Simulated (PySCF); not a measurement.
Consider methyl acetate, `COC(C)=O` (C3H6O2). Numbering: `[CH3:1][O:2][C:3]([CH3:4])=[O:5]`

Computed at PBE0-D3(BJ)/ma-def2-TZVP // GFN2-xTB with PySCF (density fitting, grid level 2). Zero-point and thermal terms (298.15 K, 1 bar) come from unscaled GFN2-xTB harmonic frequencies, with soft modes damped to free rotors in the entropy.

(1) What are the vertical and the adiabatic ionisation energy for forming the radical cation?

(2) Where does the unpaired spin of the relaxed radical cation sit?

(3) What oxidation potential follows in DMF (IEF-PCM), given that Fc+/Fc comes at 4.40 V absolute with this functional and basis?

(4) How far is −ε(HOMO) from the vertical value by ΔSCF?

Answers

(1) 10.34 eV vertical and 10.24 eV adiabatic, the latter with zero-point energy.

(2) O5 (carboxyl C=O oxygen) 0.80, C4 (carbon α to the carbonyl-type group) 0.15, O2 (ester-type oxygen) 0.09 (intrinsic atomic orbital populations).

(3) In the gas phase ΔG of oxidation is 10.238 eV, and solvation is -21.0 kJ/mol for the parent and -244.1 kJ/mol for the product, so the absolute potential is 7.93 V, or 3.53 V against Fc+/Fc. Fc+/Fc in DMF, 4.40 V, is PBE0-D3(BJ)/ma-def2-TZVP on PBE0-D3(BJ)/def2-SVP structures with GFN2-xTB thermal terms. Benchmark calculations put it near 5.0 V in acetonitrile and DMSO, so it is about 0.6 V low, and the value against it can read up to that much too high. The solvent is electrostatics only, on gas-phase structures; the absolute scale refers to an electron at rest in vacuum.

(4) −ε(HOMO) = 8.03 eV, which is 2.31 eV below the ΔSCF value.

Known limits: the relaxed radical cation lies 0.03 eV above the vertical state at this level, which can't hold for one state at its own minimum: the structure, made at another level, misses this level's minimum.

Run time: a run of the PySCF calculation behind this (11 atoms in its input) took 4.9 min (wall time) on one thread of Arm Neoverse N1, with a peak memory of 0.67 GiB. The host was shared with other jobs.
